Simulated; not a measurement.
Input file:

```yaml
crystal:
  periodic: [false, false, false]
  atoms:
    - {symbol: C, position_ang: [0.002337, -0.001845, 0.903396]}
    - {symbol: B, position_ang: [0.001504, -0.017987, -0.495557]}
    - {symbol: P, position_ang: [0.049468, 0.041323, -2.357770]}
    - {symbol: H, position_ang: [-0.053309, -0.021491, 1.949932]}
basis:
  gaussian: {orbitals: STO-3G}
correlation: {active_space: {window: {electrons: 5, orbitals: 5}}}
magnetization: {spin_polarized: true, initial_magnetization: 3}
```

```sh
$ dft run in.yaml --threads 1 --pin off --events-out ev --progress --plain --max-ram 2393MiB
```

Question: What does the program do with this input?

Answer: Refused. The input was made wrong on purpose (active space on unrestricted orbitals), so the run isn't a sound calculation of what was asked.
```
Error: invalid value for `correlation.active_space`: it starts from restricted Hartree–Fock orbitals; set hamiltonian.xc: hf without magnetization.spin_polarized
```

The run behind this (4 atoms in its input) lasted 0.03 s of wall time on one thread of Arm Neoverse V1. The host was shared, so the time is rough. The program was a development build.
